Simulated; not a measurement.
```yaml
crystal:
  periodic: [false, false, false]
  atoms:
    - {symbol: C, position_ang: [-0.076097, 0.717130, 1.081522]}
    - {symbol: C, position_ang: [0.330513, 0.358973, 0.458503]}
    - {symbol: O, position_ang: [0.789173, -0.135140, -0.055310]}
    - {symbol: C, position_ang: [0.224804, -0.606971, -0.639804]}
    - {symbol: N, position_ang: [-0.598588, -0.571926, -0.865729]}
    - {symbol: H, position_ang: [-0.442538, 1.265349, 1.351261]}
    - {symbol: H, position_ang: [0.739757, -1.007221, -1.011686]}
    - {symbol: H, position_ang: [-0.794861, -0.157163, -0.384265]}
basis:
  gaussian: {orbitals: def2-SVP}
hamiltonian: {xc: {name: B97M-V}}
scf: {lower_state_search: off}
output: {forces: true}
```

```sh
$ dft run in.yaml --threads 2 --pin off --events-out ev --progress --plain --max-ram 4352MiB
```

Shortened log:

```
Functional definition: B97M-V
963 factors; their error is unknown
mean field evaluation 1: about -6582.0639 eV, gradient 1.0e2 eV
mean field evaluation 2: about -6580.6838 eV, gradient 1.1e2 eV
mean field evaluation 4: about -6602.1026 eV, gradient 6.8e0 eV
mean field evaluation 8: about -6602.1675 eV, gradient 2.7e-1 eV
mean field evaluation 16: about -6602.1677 eV, gradient 1.1e-5 eV
mean field -6602.16765417 eV, -242.6251861808 hartree, gradient 3.2e-6 eV, S^2 0.000000; 0 other end points of the search recorded, 0 dependent functions left out
reference -6602.16768911 eV, -242.6251874650 hartree; 18, 18 occupied and 67, 67 virtual orbitals, 963 factors
Total energy: -6602.16768911 eV, -242.6251874650 hartree
Atom 0 at    -0.076097     0.717130     1.081522 Å, force   -45.489121    30.666923    80.096061 eV/Å
Atom 1 at     0.330513     0.358973     0.458503 Å, force     4.903020    19.130069    -7.582951 eV/Å
Atom 2 at     0.789173    -0.135140    -0.055310 Å, force   109.025529   -29.926876   -26.327904 eV/Å
Atom 3 at     0.224804    -0.606971    -0.639804 Å, force    61.394316   -36.559325   -14.052995 eV/Å
Atom 4 at    -0.598588    -0.571926    -0.865729 Å, force  -105.379404   -26.544704   -66.024937 eV/Å
Atom 5 at    -0.442538     1.265349     1.351261 Å, force   -22.487125    31.933640    18.550359 eV/Å
Atom 6 at     0.739757    -1.007221    -1.011686 Å, force    22.776954   -22.823593   -20.546101 eV/Å
Atom 7 at    -0.794861    -0.157163    -0.384265 Å, force   -24.744168    34.123867    35.888468 eV/Å
Dipole moment:     0.371284     0.135734     0.058507 e Å
Checks for a lower state left out: stability, starts, cluster_reference, orbital_swaps, neighbouring_geometries, increment
```

In this input the geometry is squeezed to about two thirds of its size. Self-consistency was reached. The result belongs to that input, not to the molecule as meant.
